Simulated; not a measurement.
Spinel ZnGa2O4, treated with BLYP (plane waves, PAW).

Numerical settings: plane-wave cutoff 520 eV, 8×8×8 k mesh, Fermi–Dirac smearing 0.01 eV, scalar-relativistic PAW data made under PBE.

Cell (measured lattice):

```cif
data_Ga4O8Zn2
_chemical_formula_sum 'Zn2 Ga4 O8'
_space_group_name_H-M_alt 'P 1'
_space_group_IT_number 1
_cell_length_a 5.89430
_cell_length_b 5.89430
_cell_length_c 5.89430
_cell_angle_alpha 60.000
_cell_angle_beta 60.000
_cell_angle_gamma 60.000
loop_
_space_group_symop_operation_xyz
  'x, y, z'
loop_
_atom_site_label
_atom_site_type_symbol
_atom_site_fract_x
_atom_site_fract_y
_atom_site_fract_z
_atom_site_occupancy
Zn1 Zn 0.00000 0.00000 0.00000 1
Zn2 Zn 0.25000 0.25000 0.25000 1
Ga1 Ga 0.62500 0.12500 0.62500 1
Ga2 Ga 0.12500 0.62500 0.62500 1
Ga3 Ga 0.62500 0.62500 0.12500 1
Ga4 Ga 0.62500 0.62500 0.62500 1
O1 O 0.38630 0.84110 0.38630 1
O2 O 0.40890 0.86370 0.86370 1
O3 O 0.38630 0.38630 0.84110 1
O4 O 0.86370 0.40890 0.86370 1
O5 O 0.38630 0.38630 0.38630 1
O6 O 0.86370 0.86370 0.86370 1
O7 O 0.84110 0.38630 0.38630 1
O8 O 0.86370 0.86370 0.40890 1
```

What does this level give for the band gap and smallest direct gap on the k points sampled?


- band gap = 2.72 eV (indirect)
- smallest direct gap on the k points sampled = 2.91 eV

Note: cell and atoms aren't relaxed at this level (largest force component 0.07 eV/Å, pressure 12.9 GPa).

Spin–orbit coupling is not included.

Computed values are for the static lattice.

The program is a quantum-chemistry and plane-wave code.
